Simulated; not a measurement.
Lattice parameter a (Å) of 28 elemental solids other than molecular ones, computed with HSE06 (plane waves, PAW) and with PBE0 (plane waves, PAW). The set holds measured phases with no doubt noted on the run or the magnetic state but for the caveats below. 20 more of the class have both values but aren't in it, for one of these reasons: built or high-temperature cells, doubts on the run or the magnetic state, unlike cells, values of zero, layered or molecular crystals, cells that aren't cubic. Solids without a value at one level (not run, failed, or a magnetic order lost), or held back for tests, aren't counted.

All rows, in order of the shift (worked out from unrounded values):

| solid | HSE06 | PBE0 | shift (%) |
|---|---|---|---|
| grey tin (α-Sn) | 6.556 | 6.544 | -0.18 |
| fcc Ca | 5.591 | 5.581 | -0.18 |
| fcc Al | 4.019 | 4.013 | -0.15 |
| diamond-structure Ge | 5.685 | 5.678 | -0.12 |
| fcc Ag | 4.140 | 4.137 | -0.07 |
| fcc Cu | 3.633 | 3.631 | -0.06 |
| diamond-structure Si | 5.440 | 5.436 | -0.06 |
| bcc Fe | 2.912 | 2.910 | -0.06 |
| bcc V | 2.962 | 2.962 | -0.02 |
| diamond | 3.546 | 3.545 | -0.01 |
| fcc Ni | 3.511 | 3.511 | +0.02 |
| fcc Pt | 3.926 | 3.927 | +0.02 |
| bcc Na | 4.225 | 4.226 | +0.02 |
| fcc Sr | 6.119 | 6.120 | +0.02 |
| fcc Ir | 3.825 | 3.826 | +0.02 |
| fcc Pb | 4.998 | 4.999 | +0.03 |
| bcc Li | 3.463 | 3.464 | +0.04 |
| bcc Mo | 3.136 | 3.138 | +0.05 |
| fcc Rh | 3.779 | 3.781 | +0.05 |
| bcc W | 3.163 | 3.165 | +0.05 |
| fcc Pd | 3.909 | 3.911 | +0.05 |
| fcc Au | 4.126 | 4.129 | +0.06 |
| bcc K | 5.331 | 5.336 | +0.10 |
| bcc Rb | 5.728 | 5.734 | +0.11 |
| bcc Ta | 3.306 | 3.310 | +0.13 |
| bcc Nb | 3.296 | 3.301 | +0.14 |
| bcc Ba | 5.123 | 5.137 | +0.27 |
| bcc Cs | 6.247 | 6.270 | +0.38 |

The shift from HSE06 to PBE0 has a median of +0.02 %, and eight in ten lie between -0.13 % and +0.13 %; PBE0 is the larger in 18 of 28. The size of the shift for bcc Ta is uncertain: its PBE0 energies scatter about the fitted curve, and fits of the energy and of the pressure put the equilibrium volume at 18.14 and 18.10 Å³/atom, against 18.07 Å³/atom from both with HSE06.

The program's runs of these crystals have no spin polarisation, but for bcc Fe, fcc Ni. A magnetic state wasn't tried for fcc Pd, bcc V, fcc Pt, fcc Rh with meta-GGA or hybrid levels, which favour moments.

Density-functional runs with spin start from parallel moments for bcc Fe, parallel moments for fcc Ni.

Spin–orbit coupling is left out, also for the solids with elements from indium on (bcc Ta, fcc Pt, bcc Ba, grey tin (α-Sn), bcc W, fcc Ir, bcc Cs, fcc Pb, fcc Au); its size isn't shown.

The program's density-functional and Hartree–Fock values are scalar-relativistic unless marked +SOC, with PAW data made under PBE.
